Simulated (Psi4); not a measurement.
**O3 (ozone) at CCSD(T)/def2-SVP (density fitting with cc-pvqz-jkfit, sweep point 5)**

Aim: the vertical ionisation energy of O3 (ozone) at CCSD(T)/def2-SVP (density fitting with cc-pvqz-jkfit, sweep point 5), from 2 runs. 

The results are computed with Psi4 1.11.

2 further runs of the same task are left out: 2 set aside as unsound or not needed.

### 1 The structure to begin with

The species is O3 (3 atoms), meant as a singlet with charge 0. SMILES: `O=[O+][O-]`. The shape is that of a PBE0-D4/def2-TZVP optimisation.

Bond lengths: O1–O2 1.238 Å, O2–O3 1.238 Å. Angles: O1–O2–O3 118.4°.

### 2 A single-point energy at CCSD(T)/def2-SVP (density fitting with cc-pvqz-jkfit, sweep point 5)

job.dat reads:

```
memory 1600 mb

molecule {
  0 1
  O      0.848700    -0.535900     0.409500
  O     -0.228900    -0.317600    -0.159400
  O     -0.619800     0.853500    -0.250100
  units angstrom
  symmetry c1
}

set globals {
  basis def2-SVP
  puream true
  scf_type df
  num_frozen_docc 3
  df_basis_scf cc-pvqz-jkfit
}

e, wfn = energy('ccsd(t)', return_wfn=True)
```

Command:

```bash
psi4 -i job.dat -o job.out -n 1
```

job.out:

```text
[...]
  Running in c1 symmetry.
[...]
  Nuclear repulsion =   70.641648328371076
[...]
  Multiplicity = 1
[...]
  Nalpha       = 12
  Nbeta        = 12
[...]
    Number of basis functions: 42
[...]
   @DF-RHF iter   1:  -223.90131543973513   -3.76111e-01   1.60555e-02 ADIIS/DIIS
[...]
   @DF-RHF iter  13:  -224.06903357196785   -9.09495e-13   3.15401e-09 DIIS
[...]
    Orbital Energies [Eh]
    ---------------------
    Doubly Occupied:
       1A    -20.910762     2A    -20.695314     3A    -20.695181
       4A     -1.779930     5A     -1.447196     6A     -1.060717
       7A     -0.851563     8A     -0.811519     9A     -0.808066
      10A     -0.567845    11A     -0.547925    12A     -0.491659
[...]
  @DF-RHF Final Energy:  -224.06903357196785
   => Energetics <=
    Nuclear Repulsion Energy =             70.6416483283710761
    One-Electron Energy =                -448.0860087146083970
    Two-Electron Energy =                 153.3753268142694992
    Total Energy =                       -224.0690335719678501
[...]
 Multipole Moments:
 ------------------------------------------------------------------------------------
     Multipole            Electronic (a.u.)      Nuclear  (a.u.)        Total (a.u.)
 ------------------------------------------------------------------------------------
 L = 1.  Multiply by 2.5417464519 to convert [e a0] to [Debye]
 Dipole X            :         -0.2135377            0.0000000           -0.2135377
 Dipole Y            :         -0.2455270           -0.0000000           -0.2455270
 Dipole Z            :         -0.0000000            0.0000000           -0.0000000
 Magnitude           :                                                    0.3253950
[...]
      * MP2 total energy                      = -224.687495352886742
[...]
      * CCSD total energy                     = -224.668473672613459
[...]
      * CCSD(T) total energy                  = -224.698669513584349
[...]
```

It took 11 s on 1 thread of AMD EPYC 7R43 (Zen 3), shared host; peak memory 0.19 GiB.

### 3 The doublet cation at the same level

input.dat reads:

```
memory 1600 mb

molecule {
  1 2
  O      0.848700    -0.535900     0.409500
  O     -0.228900    -0.317600    -0.159400
  O     -0.619800     0.853500    -0.250100
  symmetry c1
}

set globals {
  reference uhf
  puream true
  scf_type df
  num_frozen_docc 3
  df_basis_scf cc-pvqz-jkfit
  maxiter 150
}

e = energy('ccsd(t)/def2-SVP')
```

Command:

```bash
psi4 -i input.dat -o output.dat -n 1
```

output.dat:

```text
[...]
  Running in c1 symmetry.
[...]
  Nuclear repulsion =   70.641648328371076
[...]
  Multiplicity = 2
[...]
  Nalpha       = 12
  Nbeta        = 11
[...]
    Number of basis functions: 42
[...]
   @DF-UHF iter   1:  -223.29035542940520    2.34849e-01   2.00645e-02 DIIS/ADIIS
[...]
   @DF-UHF iter  33:  -223.57463318653708   -9.66338e-13   9.85773e-09 DIIS
[...]
   @S^2 Observed:                8.079452858E-01
[...]
    Orbital Energies [Eh]
    ---------------------
    Alpha Occupied:
       1A    -21.339853     2A    -21.147235     3A    -21.147095
       4A     -2.195154     5A     -1.876351     6A     -1.482928
       7A     -1.265912     8A     -1.225874     9A     -1.196356
      10A     -1.008577    11A     -1.003931    12A     -0.901901
    Alpha Virtual:
      13A     -0.423974    14A     -0.037643    15A      0.053073
      16A      0.530393    17A      0.664507    18A      0.703867
      19A      0.707241    20A      0.765705    21A      0.786598
      22A      0.851397    23A      0.872061    24A      0.894001
      25A      0.956233    26A      1.076687    27A      1.113851
[...]
  @DF-UHF Final Energy:  -223.57463318653708
   => Energetics <=
    Nuclear Repulsion Energy =             70.6416483283710761
    One-Electron Energy =                -438.4622550087541413
    Two-Electron Energy =                 144.2459734938460088
    Total Energy =                       -223.5746331865370848
  UHF NO Occupations:
  HONO-2 :   10  A 1.9966547
  HONO-1 :   11  A 1.9770402
[...]
 Multipole Moments:
 ------------------------------------------------------------------------------------
     Multipole            Electronic (a.u.)      Nuclear  (a.u.)        Total (a.u.)
 ------------------------------------------------------------------------------------
 L = 1.  Multiply by 2.5417464519 to convert [e a0] to [Debye]
 Dipole X            :         -0.0745311            0.0000000           -0.0745311
 Dipole Y            :         -0.0856797           -0.0000000           -0.0856797
 Dipole Z            :         -0.0000000            0.0000000           -0.0000000
 Magnitude           :                                                    0.1135601
[...]
      * MP2 total energy                      = -224.251850796881826
[...]
      * CCSD total energy                     = -224.199401910415304
[...]
      * CCSD(T) total energy                     = -224.243304644961313
[...]
```

Run time: 20 s. Hardware: 1 thread of AMD EPYC 7R43 (Zen 3), shared host; peak memory 0.21 GiB.

### 4 Results

At CCSD(T)/def2-SVP (density fitting with cc-pvqz-jkfit, sweep point 5), 3 core orbitals frozen:

```
                                                                  quantity          value
                                                  singlet O3: total energy  -224.69867 Eh
                           singlet O3: HOMO energy (Hartree–Fock orbitals)      -13.38 eV
                           singlet O3: LUMO energy (Hartree–Fock orbitals)       -0.85 eV
                         singlet O3: HOMO–LUMO gap (Hartree–Fock orbitals)       12.53 eV
                   singlet O3: correlation energy (3 core orbitals frozen)     -629.6 mEh
                                                singlet O3: (T) correction     -30.20 mEh
                                                 singlet O3: T1 diagnostic          0.024
                                              doublet cation: total energy  -224.24330 Eh
doublet cation: HOMO energy (Hartree–Fock orbitals) (highest over α and β)      -22.33 eV
 doublet cation: LUMO energy (Hartree–Fock orbitals) (lowest over α and β)      -11.99 eV
               doublet cation: correlation energy (3 core orbitals frozen)     -668.7 mEh
                                            doublet cation: (T) correction     -43.90 mEh
                         doublet cation: ⟨S²⟩ of the reference determinant          0.808
                                             doublet cation: T1 diagnostic          0.047
                        vertical ionisation energy (to the doublet cation)      12.391 eV
```

What this shows: The vertical ionisation energy comes to 12.39 eV (286 kcal/mol). The T1 diagnostic (singlet O3) of 0.024 is above the customary mark for such species, so a single reference may not serve. The triples (singlet O3) make up 4.8 % of the correlation energy. The T1 diagnostic (doublet cation) of 0.047 is above the customary mark for such species, so a single reference may not serve. The triples (doublet cation) make up 6.6 % of the correlation energy.
